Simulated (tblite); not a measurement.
Species: 2-oxetanone, C3H4O2.
Bonds: O1–C2 (double), C2–C3, C3–C4, C4–O5, C2–O5. Hydrogens: H6, H7 on C3; H8, H9 on C4.

Computed with GFN2-xTB (tblite), gas phase: Langevin dynamics at 300 K from the optimised GFN2-xTB geometry, time step 0.5 fs, friction 0.01 fs⁻¹, 2000 steps.

Start geometry:
```
atom  x, y, z in Å
O1      2.273   -0.557   -0.179
C2      1.098   -0.407   -0.125
C3      0.147    0.734    0.194
C4     -0.922   -0.330   -0.082
O5      0.104   -1.302   -0.355
H6      0.206    1.103    1.213
H7      0.187    1.566   -0.504
H8     -1.549   -0.168   -0.959
H9     -1.530   -0.634    0.771
```

The statistics below take the 31 frames saved every 25 fs from 250 to 1000 fs; their kinetic temperature (all 3N coordinates) averages 300 K.

Problem. How do the bond lengths spread?

Solution. 
```csv
bond,start (Å),mean (Å),standard deviation (Å),shortest (Å),longest (Å)
O1=C2,1.186,1.188,0.015,1.165,1.222
C2–C3,1.519,1.523,0.032,1.449,1.584
C3–C4,1.533,1.536,0.028,1.490,1.597
C4–O5,1.440,1.441,0.022,1.399,1.487
C2–O5,1.357,1.358,0.035,1.301,1.443
C3–H6,1.086,1.090,0.022,1.054,1.138
C3–H7,1.086,1.095,0.031,1.038,1.156
C4–H8,1.090,1.098,0.040,1.025,1.175
C4–H9,1.091,1.094,0.034,1.034,1.167
```

Problem. Give the same statistics for bond angles, one of each kind.

Solution. 
| angle | start (°) | mean (°) | standard deviation (°) | smallest (°) | largest (°) |
| --- | --- | --- | --- | --- | --- |
| O1–C2–C3 | 136.5 | 136.3 | 3.2 | 127.9 | 141.0 |
| O1–C2–O5 | 129.4 | 129.5 | 3.4 | 124.8 | 138.1 |
| C3–C2–O5 | 94.1 | 93.9 | 1.7 | 91.0 | 99.0 |
| C2–C3–C4 | 83.0 | 82.8 | 1.9 | 79.2 | 86.4 |
| C2–C3–H6 | 114.7 | 114.6 | 4.7 | 104.9 | 124.5 |
| C4–C3–H6 | 116.3 | 116.6 | 4.3 | 109.5 | 127.3 |
| H6–C3–H7 | 109.9 | 109.9 | 5.3 | 99.2 | 120.3 |
| C3–C4–O5 | 90.3 | 90.1 | 1.8 | 86.5 | 94.0 |
| C3–C4–H8 | 116.2 | 116.0 | 5.8 | 102.4 | 129.1 |
| O5–C4–H8 | 110.9 | 111.7 | 4.7 | 99.7 | 122.4 |
| H8–C4–H9 | 110.5 | 110.1 | 5.6 | 99.4 | 122.2 |
| C2–O5–C4 | 92.5 | 92.4 | 1.9 | 88.5 | 96.9 |

Problem. How far does each atom move about its mean position (frames aligned on the start, all atoms weighted alike), and what rms force does it feel?

Solution. 
```csv
atom,rms displacement (Å),rms force (eV/Å)
O1,0.15,1.34
C2,0.05,1.98
C3,0.05,1.68
C4,0.05,2.08
O5,0.15,1.51
H6,0.11,0.83
H7,0.12,1.08
H8,0.15,1.37
H9,0.14,1.17
```

The displacements run from 0.05 to 0.15 Å.

The run is classical and short, so these are rough statistics of one trajectory.

What follows is the cost of the whole dynamics run. Hardware: an AMD EPYC 7B13 with one thread, no GPU, shared host with 64 logical CPUs at a one-minute load of 14. Cost: 6.1 s, 0.18 GiB resident at most.
